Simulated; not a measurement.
Input (PBE0/def2-QZVPP): A basis named .json is the Basis Set Exchange file of that set.

Input:
```yaml
crystal:
  periodic: [false, false, false]
  atoms:
    - {symbol: C, position_ang: [-0.90662125, 0.03356361, 0.01032845]}
    - {symbol: O, position_ang: [-0.65976389, -1.22345915, 0.01905495]}
    - {symbol: O, position_ang: [0.01796517, 0.87372362, -0.00828984]}
    - {symbol: H, position_ang: [-1.92429970, 0.42273406, 0.01867193]}
    - {symbol: C, position_ang: [1.44997031, 0.46407951, -0.02130595]}
    - {symbol: H, position_ang: [1.98517887, 1.40495353, -0.03628633]}
    - {symbol: H, position_ang: [1.64490934, -0.10607014, 0.88265114]}
    - {symbol: H, position_ang: [1.62376902, -0.12272839, -0.91889202]}
    - {symbol: H, position_ang: [-1.45526222, -1.78686349, 0.03359938]}
basis:
  gaussian:
    orbitals: def2-QZVPP.json
hamiltonian:
  xc: {name: PBE0}
total_charge: 1
```

End of the output:

```
WARN dft: RAYON_NUM_THREADS=4 ignored (pool sized by the plan → 4); use --threads N
Functional definition: PBE0
integrals: 0.29 GiB planned
1020 factors; their error is unknown
mean field: 2.82 GiB planned
mean field evaluation 1: about -6226.8473 eV, gradient 8.0e1 eV
mean field evaluation 2: about -6218.7271 eV, gradient 1.0e2 eV
mean field evaluation 4: about -6237.6009 eV, gradient 5.9e0 eV
mean field evaluation 8: about -6237.6536 eV, gradient 3.7e-1 eV
mean field evaluation 16: about -6237.6538 eV, gradient 4.6e-5 eV
mean field -6237.65375367 eV, -229.2295474138 hartree, gradient 4.6e-5 eV, S^2 0.000000; 0 other end points of the search recorded, 0 dependent functions left out
reference -6237.65378166 eV, -229.2295484424 hartree; 16, 16 occupied and 362, 362 virtual orbitals, 1020 factors
Total energy: -6237.65378166 eV, -229.2295484424 hartree
```
